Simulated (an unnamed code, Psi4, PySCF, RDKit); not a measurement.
Noncovalent pair: H2O (SMILES O) (first 3 atoms) with CH5N (SMILES CN); geometry from B3LYP-D3(BJ)/def2-TZVP.
(charge 0, multiplicity 1):
```xyz
10

O      0.036     0.487     0.461
H     -0.301     0.527     1.380
H     -0.521    -0.152     0.008
C      0.351    -0.383     3.823
N     -0.584     0.604     3.272
H      1.335    -0.223     3.382
H      0.024    -1.383     3.536
H      0.448    -0.353     4.914
H     -0.304     1.545     3.522
H     -1.518     0.465     3.637
```

Interaction energies are E(AB) − E(A) − E(B) at the monomers' geometry in the complex; basis-set methods are counterpoise corrected. Rows marked so take none.

Cores are frozen in the correlated methods. Rows in 6-311+G**, 6-31G* carry no dispersion term and start afresh at each structure (6-31G* with six Cartesian d functions).

The values were computed with the unnamed code (Gaussian basis) for Hartree–Fock, density functionals and correlated methods; Psi4 for SAPT; PySCF for 6-311+G** rows, 6-31G* rows, the dispersion terms; RDKit for the force fields. Each number belongs to the level named beside it.

| level | interaction energy (kcal/mol) |
|---|---|
| MMFF94 | -5.95 |
| r2SCAN/def2-TZVPPD | -7.63 |
| B3LYP/6-31G* | -7.25 |
| B3LYP/6-311+G** (no counterpoise) | -7.63 |
| BHLYP-D3(BJ)/def2-TZVPPD | (withheld) |
| CAM-B3LYP/def2-TZVPPD | -7.33 |
| B2PLYP-D4/def2-TZVPPD | -7.36 |
| SCS-MP2/aug-cc-pVDZ | -5.86 |
| SAPT0/jun-cc-pV(D+d)Z | -7.31 |

**Question.** Fill in the missing entries.

**Answer.** 
- BHLYP-D3(BJ)/def2-TZVPPD, interaction energy (kcal/mol): -7.83

The unnamed code is a program for electronic structure.
